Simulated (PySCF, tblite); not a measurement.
# C₂H₄S: changes of charge, part 2 of 2

tblite 0.8.0 and PySCF 2.14.0. Atoms count from 0. Earlier steps stand in the parts before.

### Step 11. Harmonic vibrations (C2H4S+ (doublet), C1C[S+]1): PBE0-D3(BJ)/ma-def2-SVP

What the job is given:

```
{"job": {"xc": "PBE0", "basis": "ma-def2-SVP", "d3": "d3bj", "grid": 2, "kind": "hessian"}, "charge": 1, "multiplicity": 2}
C      0.736085    -0.091440    -0.077951
C     -0.731781    -0.065112    -0.111642
S     -0.003069     1.112384     1.065075
H      1.261200    -0.901499     0.447913
H      1.314900     0.390674    -0.878559
H     -1.255458     0.436960    -0.937572
H     -1.309290    -0.855281     0.388876
```

Output:

```text
coarse grid: 6280 points
cycle   1  E = -475.9710977794  dE =  6.029e-01  |g| = 1.902e-01  |ddm| = 1.944e+00
cycle   2  E = -475.9787320658  dE = -7.634e-03  |g| = 1.726e-01  |ddm| = 5.881e-01
cycle   3  E = -475.9959457800  dE = -1.721e-02  |g| = 4.158e-02  |ddm| = 2.881e-01
cycle   4  E = -475.9968544664  dE = -9.087e-04  |g| = 1.870e-02  |ddm| = 6.561e-02
cycle   5  E = -475.9970622462  dE = -2.078e-04  |g| = 1.629e-03  |ddm| = 2.067e-02
cycle   6  E = -475.9970666429  dE = -4.397e-06  |g| = 5.339e-04  |ddm| = 4.474e-03
final grid: 55656 points
cycle   7  E = -476.0443046791  dE = -5.288e-06  |g| = 5.253e-03  |ddm| = 1.595e-02
cycle   8  E = -476.0442831587  dE =  2.152e-05  |g| = 7.992e-03  |ddm| = 1.444e-02
cycle   9  E = -476.0443201745  dE = -3.702e-05  |g| = 2.408e-04  |ddm| = 9.281e-03
cycle  10  E = -476.0443202294  dE = -5.493e-08  |g| = 7.138e-05  |ddm| = 4.857e-04
cycle  11  E = -476.0443202415  dE = -1.207e-08  |g| = 3.023e-05  |ddm| = 3.106e-04
cycle  12  E = -476.0443202429  dE = -1.410e-09  |g| = 1.057e-05  |ddm| = 1.078e-04
cycle  13  E = -476.0443202431  dE = -1.711e-10  |g| = 2.455e-06  |ddm| = 3.988e-05
cycle  14  E = -476.0443202431  dE = -6.366e-12  |g| = 6.772e-07  |ddm| = 8.671e-06
converged SCF energy = -476.0443202431

mode    cm-1
  1     612.7
  2     616.9
  3     762.3
  4     820.6
  5     882.9
  6    1070.2
  7    1092.6
  8    1180.8
  9    1193.9
 10    1397.5
 11    1443.6
 12    3111.9
 13    3123.3
 14    3216.2
 15    3230.1
ZPE 142.090  H(298)-E 153.652  G(298)-E 75.626 kJ/mol  S 261.70 J/(mol K)
```

Run time: 77 s. Hardware: 1 thread of Arm Neoverse V1, shared host; peak memory 1.1 GiB.

Zero-point energy 142.09 kJ/mol (xTB gave 137.35).

### Step 12. Single point (C2H4S): wB97X-D3(BJ)/ma-def2-TZVP

Geometry: PBE0-D3(BJ)/ma-def2-SVP, that of another charge or spin state.

The job, as its differences from that of step 11:

```diff
@@ -1,2 +1,2 @@
-{"job": {"xc": "PBE0", "basis": "ma-def2-SVP", "d3": "d3bj", "grid": 2, "kind": "hessian"}, "charge": 1, "multiplicity": 2}
+{"job": {"kind": "sp", "xc": "wB97X", "basis": "ma-def2-TZVP", "d3": "d3bj", "grid": 2}, "charge": 0, "multiplicity": 1}
 C      0.736085    -0.091440    -0.077951
```

Output:

```text
coarse grid: 6280 points
cycle   1  E = -476.8496146265  dE =  3.875e-01  |g| = 3.038e-01  |ddm| = 1.799e+00
cycle   2  E = -476.8601818876  dE = -1.057e-02  |g| = 3.010e-01  |ddm| = 5.250e-01
cycle   3  E = -476.8825334626  dE = -2.235e-02  |g| = 2.606e-02  |ddm| = 2.068e-01
cycle   4  E = -476.8827922332  dE = -2.588e-04  |g| = 8.001e-03  |ddm| = 4.422e-02
cycle   5  E = -476.8828284359  dE = -3.620e-05  |g| = 3.129e-03  |ddm| = 2.198e-02
cycle   6  E = -476.8828330753  dE = -4.639e-06  |g| = 1.088e-03  |ddm| = 6.691e-03
final grid: 55656 points
cycle   7  E = -476.8799270129  dE = -2.051e-05  |g| = 2.794e-03  |ddm| = 2.093e-02
cycle   8  E = -476.8799274753  dE = -4.623e-07  |g| = 2.739e-03  |ddm| = 3.288e-03
cycle   9  E = -476.8799292172  dE = -1.742e-06  |g| = 1.794e-04  |ddm| = 1.739e-03
cycle  10  E = -476.8799292477  dE = -3.052e-08  |g| = 6.677e-05  |ddm| = 5.044e-04
cycle  11  E = -476.8799292514  dE = -3.683e-09  |g| = 1.877e-05  |ddm| = 1.975e-04
converged SCF energy = -476.8799292514
```

Wall time 3 s (1 thread of Arm Neoverse V1, shared host); peak memory 0.54 GiB.

### Step 13. Single point (C₂H₄S+ (doublet), C1C[S+]1): wB97X-D3(BJ)/ma-def2-TZVP

Geometry: PBE0-D3(BJ)/ma-def2-SVP.

The job, as its differences from that of step 12:

```diff
@@ -1,2 +1,2 @@
-{"job": {"kind": "sp", "xc": "wB97X", "basis": "ma-def2-TZVP", "d3": "d3bj", "grid": 2}, "charge": 0, "multiplicity": 1}
+{"job": {"kind": "sp", "xc": "wB97X", "basis": "ma-def2-TZVP", "d3": "d3bj", "grid": 2}, "charge": 1, "multiplicity": 2}
 C      0.736085    -0.091440    -0.077951
```

Output:

```text
final grid: 55656 points
cycle   1  E = -476.5338630250  dE = -3.653e-02  |g| = 1.859e-01  |ddm| = 5.054e-01
cycle   2  E = -476.5419089433  dE = -8.046e-03  |g| = 1.332e-01  |ddm| = 2.729e-01
cycle   3  E = -476.5490001429  dE = -7.091e-03  |g| = 1.678e-02  |ddm| = 1.055e-01
cycle   4  E = -476.5491581390  dE = -1.580e-04  |g| = 4.962e-03  |ddm| = 1.352e-02
cycle   5  E = -476.5491929740  dE = -3.484e-05  |g| = 1.458e-03  |ddm| = 7.831e-03
cycle   6  E = -476.5491975742  dE = -4.600e-06  |g| = 3.944e-04  |ddm| = 2.910e-03
cycle   7  E = -476.5491980050  dE = -4.308e-07  |g| = 1.362e-04  |ddm| = 1.057e-03
cycle   8  E = -476.5491980627  dE = -5.765e-08  |g| = 6.303e-05  |ddm| = 3.609e-04
cycle   9  E = -476.5491980772  dE = -1.447e-08  |g| = 1.893e-05  |ddm| = 2.179e-04
cycle  10  E = -476.5491980784  dE = -1.207e-09  |g| = 4.477e-06  |ddm| = 7.210e-05
converged SCF energy = -476.5491980784
```

Wall time 6.4 s (1 thread of Arm Neoverse V1, shared host); peak memory 0.56 GiB.

### Step 14. Single point (C2H4S− (doublet)): wB97X-D3(BJ)/ma-def2-TZVP

Geometry: PBE0-D3(BJ)/ma-def2-SVP, that of another charge or spin state.

What the job is given:

```
{"job": {"kind": "sp", "xc": "wB97X", "basis": "ma-def2-TZVP", "d3": "d3bj", "grid": 2}, "charge": -1, "multiplicity": 2}
C      0.740279    -0.065143    -0.042632
C     -0.738151    -0.038973    -0.075753
S     -0.003550     1.138770     1.087773
H      1.233823    -0.917323     0.435526
H      1.286003     0.360296    -0.890945
H     -1.230119     0.404765    -0.947249
H     -1.282357    -0.872738     0.379346
```

Output:

```text
final grid: 55656 points
cycle   1  E = -476.8377360439  dE = -1.302e-03  |g| = 3.637e-02  |ddm| = 3.634e-01
cycle   2  E = -476.8379339493  dE = -1.979e-04  |g| = 3.795e-02  |ddm| = 6.618e-01
cycle   3  E = -476.8387139942  dE = -7.800e-04  |g| = 3.724e-03  |ddm| = 1.784e-01
cycle   4  E = -476.8388364228  dE = -1.224e-04  |g| = 2.944e-03  |ddm| = 4.635e-01
cycle   5  E = -476.8390489975  dE = -2.126e-04  |g| = 2.330e-03  |ddm| = 9.451e-01
cycle   6  E = -476.8392703415  dE = -2.213e-04  |g| = 1.502e-03  |ddm| = 1.288e+00
cycle   7  E = -476.8393562197  dE = -8.588e-05  |g| = 6.938e-04  |ddm| = 8.853e-01
cycle   8  E = -476.8393653818  dE = -9.162e-06  |g| = 4.774e-04  |ddm| = 1.623e-01
cycle   9  E = -476.8393686860  dE = -3.304e-06  |g| = 2.187e-04  |ddm| = 2.264e-01
cycle  10  E = -476.8393690276  dE = -3.416e-07  |g| = 1.074e-04  |ddm| = 6.584e-02
cycle  11  E = -476.8393691076  dE = -8.002e-08  |g| = 4.168e-05  |ddm| = 9.097e-03
cycle  12  E = -476.8393691232  dE = -1.558e-08  |g| = 2.114e-05  |ddm| = 7.582e-03
cycle  13  E = -476.8393691276  dE = -4.352e-09  |g| = 8.137e-06  |ddm| = 2.141e-03
converged SCF energy = -476.8393691276
```

Run time: 8 s. Hardware: 1 thread of Arm Neoverse V1, shared host; peak memory 0.56 GiB.

### Step 15. Changes of charge: wB97X-D3(BJ)/ma-def2-TZVP

This step combines the energies above: geometries from PBE0-D3(BJ)/ma-def2-SVP, zero-point and thermal terms from PBE0-D3(BJ)/ma-def2-SVP.

The job, as its differences from that of step 14:

```diff
@@ -1,2 +1,2 @@
-{"job": {"kind": "sp", "xc": "wB97X", "basis": "ma-def2-TZVP", "d3": "d3bj", "grid": 2}, "charge": -1, "multiplicity": 2}
+{"job": {"kind": "rx", "dirs": [1, -1], "geom": {"xc": "PBE0", "basis": "ma-def2-SVP", "d3": "d3bj", "grid": 1}, "hess": 1, "level": {"xc": "wB97X", "basis": "ma-def2-TZVP", "d3": "d3bj"}}, "charge": 0, "multiplicity": 1}
 C      0.740279    -0.065143    -0.042632
```

Output (the driver's rows laid out field by field):

```text
ionisation and electron attachment, wB97X-D3(BJ)/ma-def2-TZVP // PBE0-D3(BJ)/ma-def2-SVP

row 1
  change                  oxidation
  charge                  1
  multiplicity            2
  vertical_ev             9.0912
  vertical_s2             0.755
  formula                 C2H4S
  smiles                  C1C[S+]1
  kept                    yes
  pieces                  1
  point_group             C2v
  adiabatic_electronic_ev 9.0527
  adiabatic_ev            9.0244
  free_energy_ev          9.0053
  s2                      0.755
  bonds_moved             0 1 1.479 1.468; 1 2 1.811 1.817; 0 2 1.811 1.817
  spin_on                 2 S 0.985
  charge_moved            2 S 0.671
  vertical_back_ev        8.9997
  relaxation_parent_ev    0.0531
  relaxation_ion_ev       0.0385
  reorganisation_ev       0.0916

row 2
  change                  reduction
  charge                  -1
  multiplicity            2
  vertical_ev             -1.1568
  vertical_s2             0.75
  unbound                 yes
```

Run time: 2.6 min. Hardware: 1 thread of Arm Neoverse V1, shared host; peak memory 0.56 GiB.

Energy taken up on oxidation, or given off on reduction (eV; adiabatic with zero-point energy):

| change | product | vertical | adiabatic | free energy | reorganisation | ⟨S²⟩ |
| --- | --- | --- | --- | --- | --- | --- |
| oxidation (multiplicity 2) | C1C[S+]1 | 9.09 | 9.02 | 9.01 | 0.09 | 0.76 |
| reduction (multiplicity 2) | – | -1.16 | – | – | – | – |

On oxidation to multiplicity 2 charge changes most on S2 (+0.67 e); the spin sits on S2 (0.98); the bond C0–C1 goes from 1.479 to 1.468 Å.

### Step 16. Outcome

The summary covers parts 1 to 2.

| quantity | value |
| --- | --- |
| strongest single infrared mode (GFN2-xTB) | 3078 cm⁻¹, 14 km/mol |
| zero-point energy (GFN2-xTB) | 33.6 kcal/mol |
| point group | C2v |
| rotational constants (main isotopes) | 22.04, 10.85, 8.07 GHz |
| ionisation energy (wB97X-D3(BJ)/ma-def2-TZVP) | vertical 9.09 eV, adiabatic 9.02 eV |
| electron affinity (wB97X-D3(BJ)/ma-def2-TZVP) | vertical -1.16 eV (unbound: the value hangs on the basis) |

In words: All 15 modes are real, so the xTB geometry is a minimum. The strongest single mode, at 3078 cm⁻¹, has its largest shares on H6, H5, H4 and H3 (the list is cut at 4 atoms). GFN2-xTB is a fitted tight-binding method: band positions and strengths are rough. Its intensities can rank the bands wrongly. The optimisation took 2 steps and gained 0.017 eV; among the close pairs (by a distance rule), C1–H6 changed most, from 1.082 to 1.095 Å (PBE0/ma-def2-SVP). At wB97X-D3(BJ)/ma-def2-TZVP, relaxation with the zero-point term after oxidation moves the energy taken up from 9.09 eV (vertical) to 9.02 eV (adiabatic, with zero-point energy).
